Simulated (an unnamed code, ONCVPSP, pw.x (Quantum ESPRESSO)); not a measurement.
## What a changed setting does to a pw.x run (fcc Ra)

Potential: optimised norm-conserving Vanderbilt (ONCV), ONCVPSP 4.0.1.1 (patched build), PBE; core [Xe] 4f14 5d10, reference 6s2 6p6 7s2; waves: 6s+7s: rc 3.05 bohr, ncon 4, nbas 7, qcut 3.2 1/bohr, 2 projectors; 6p: rc 2.75 bohr, ncon 4, nbas 7, qcut 6.2 1/bohr, 2 projectors, debl 2.5 Ha; d scattering state at 0.21 Ha: rc 2.55 bohr, ncon 3, nbas 6, qcut 3.7 1/bohr, 2 projectors, debl 3.9 Ha; local part: polynomial inside 1.85 bohr (lpopt 5, dvloc0 6 Ha); core correction: Teter function, fcfact 3, rcfact 1.15. In the d channel the program set the typed energies aside and used 0.050, 3.950 Ha.

The reference run (k-mesh 9³, cutoffs 50/200 Ry, Fermi–Dirac 0.01 Ry, mixing_beta 0.4, conv_thr 1e-9, no spin) gives 0.43 GPa at 68.232 Å³/atom, where all-electron LAPW gives 0.38 GPa. This run, with its own iteration cap, changes degauss to 0.02.

```
&control
  calculation='scf', prefix='x', pseudo_dir='./', outdir='./tmp', tstress=.true., disk_io='none'
/
&system
  ibrav=0, nat=1, ntyp=1, ecutwfc=50, ecutrho=200, nbnd=12,
  occupations='smearing', smearing='fd', degauss=0.02
/
&electrons
  conv_thr=1e-09, mixing_beta=0.4, electron_maxstep=50
/
ATOMIC_SPECIES
Ra 1.0 Ra.UPF
CELL_PARAMETERS angstrom
  0.00000000 3.24329188 3.24329188
  3.24329188 0.00000000 3.24329188
  3.24329188 3.24329188 0.00000000
ATOMIC_POSITIONS crystal
Ra 0.0000 0.0000 0.0000
K_POINTS automatic
9 9 9 0 0 0
```

```bash
pw.x < Ra.scf.in > Ra.scf.out
```

How does the run end?

It converges in 7 iterations; the free energy moves by -126.5 meV/atom and the pressure by +0.12 GPa. In a metal, with Fermi–Dirac smearing, F lies below its zero-width value by a term in the square of the width.

```
Message from routine setup:
     using ibrav=0 with symmetry is DISCOURAGED, use correct ibrav instead
     lattice parameter (alat)  =       8.6676  a.u.
     unit-cell volume          =     460.4524 (a.u.)^3
     number of electrons       =        10.00
     number of Kohn-Sham states=           12
     kinetic-energy cutoff     =      50.0000  Ry
     charge density cutoff     =     200.0000  Ry
     scf convergence threshold =      1.0E-09
     Exchange-correlation= PBE
     number of k points=    35  Fermi-Dirac smearing, width (Ry)=  0.0200
     iteration #  1     ecut=    50.00 Ry     beta= 0.40
     total energy              =     -50.85312436 Ry
     estimated scf accuracy    <       0.00129893 Ry
     iteration #  2     ecut=    50.00 Ry     beta= 0.40
     total energy              =     -50.85315756 Ry
     estimated scf accuracy    <       0.00026949 Ry
     iteration #  3     ecut=    50.00 Ry     beta= 0.40
     total energy              =     -50.85320928 Ry
     estimated scf accuracy    <       0.00001732 Ry
     iteration #  4     ecut=    50.00 Ry     beta= 0.40
     total energy              =     -50.85321086 Ry
     estimated scf accuracy    <       0.00000044 Ry
     iteration #  5     ecut=    50.00 Ry     beta= 0.40
     total energy              =     -50.85321090 Ry
     estimated scf accuracy    <       0.00000006 Ry
     iteration #  6     ecut=    50.00 Ry     beta= 0.40
     total energy              =     -50.85321091 Ry
     estimated scf accuracy    <       0.00000002 Ry
     iteration #  7     ecut=    50.00 Ry     beta= 0.40
     the Fermi energy is     6.1094 ev
!    total energy              =     -50.85321091 Ry
     estimated scf accuracy    <          3.4E-10 Ry
     smearing contrib. (-TS)   =      -0.02545415 Ry
     The total energy is F=E-TS. E is the sum of the following terms:
     one-electron contribution =     -11.48965446 Ry
     hartree contribution      =       7.59547759 Ry
     xc contribution           =      -9.53015434 Ry
     ewald contribution        =     -37.40342555 Ry
     convergence has been achieved in   7 iterations
          total   stress  (Ry/bohr**3)                   (kbar)     P=        5.45
     Message from routine punch:
     Nothing written, as per user request (disk_io='none')
```

The run took about 26 s on one core of a shared host (Neoverse-N1, 64 threads, 124 GiB, load 54).

Quantum ESPRESSO was version 7.5.
